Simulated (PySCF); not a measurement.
Which proton of pyrazole is most acidic?

Parent: pyrazole, `c1cn[nH]c1` (C3H4N2). Optimised structure (Å), atoms numbered from 1:
```
C     0.1697    1.0007    0.0953
C     1.2231    0.0786   -0.1016
N     0.7701   -1.1629   -0.2062
N    -0.5496   -1.0545   -0.0805
C    -0.9696    0.2188    0.1027
H     0.2313    2.0794    0.2153
H     2.2927    0.2736   -0.1710
H    -1.1193   -1.8888   -0.1281
H    -2.0220    0.4681    0.2221
```

These are calculated values, PBE0-D3(BJ)/ma-def2-TZVP in PySCF (grid level 2) at geometries from PBE0-D3(BJ)/ma-def2-SVP. Thermal corrections: PBE0-D3(BJ)/ma-def2-SVP frequencies, unscaled, ideal gas at 298.15 K and 1 bar, quasi-RRHO entropy.

| site | product | ΔH(acid) / kcal/mol | ΔG(acid) / kcal/mol | gas share | above best in diethyl ether / kcal/mol |
| --- | --- | --- | --- | --- | --- |
| N4 (pyrrole-type nitrogen) | `c1cn[n-]c1` | 356.8 | 349.6 | > 99.9 % | 0.00 |
| C5 (aromatic carbon) | `[c-]1ccn[nH]1` | 387.3 | 379.6 | < 0.1 % | 29.48 |
| C1 (aromatic carbon) | `[c-]1cn[nH]c1` | 399.7 | 391.8 | < 0.1 % | 39.14 |
| C2 (aromatic carbon) | `[c-]1cc[nH]n1` | 403.6 | 395.6 | < 0.1 % | 41.01 |

ΔH and ΔG refer to AH → A⁻ + H⁺ in the gas phase. Shares are Boltzmann weights among the listed products; an error of 10 kJ/mol changes a ratio about 56-fold. Sites whose products fell apart, merged with another or lost in a GFN2-xTB screen aren't listed. Values in solvent are IEF-PCM free energies relative to the most favourable product.

Of the listed sites N4 (pyrrole-type nitrogen) is favoured in the gas phase, 30.0 kcal/mol ahead of C5 in free energy.

In diethyl ether the product from N4 is solvated 43.2 kcal/mol more strongly than the parent (electrostatics only).

Vertical detachment energies of the anions: `[c-]1cn[nH]c1` 1.72 eV, `[c-]1cc[nH]n1` 1.38 eV.

Measured values (NIST Chemistry WebBook, evaluated or the median of agreeing entries): deprotonation enthalpy (ΔH) 1479 kJ/mol (computed 1493, difference 14); gas-phase acidity (ΔG) 1449 kJ/mol (computed 1463, difference 14). These are compared with the most favourable site that keeps the skeleton.

Hardware: 1 thread of Arm Neoverse N1, shared with other jobs. Command: `OMP_NUM_THREADS=1 python redox_run.py task.json out`. Structures, frequencies and single points: 18 min.
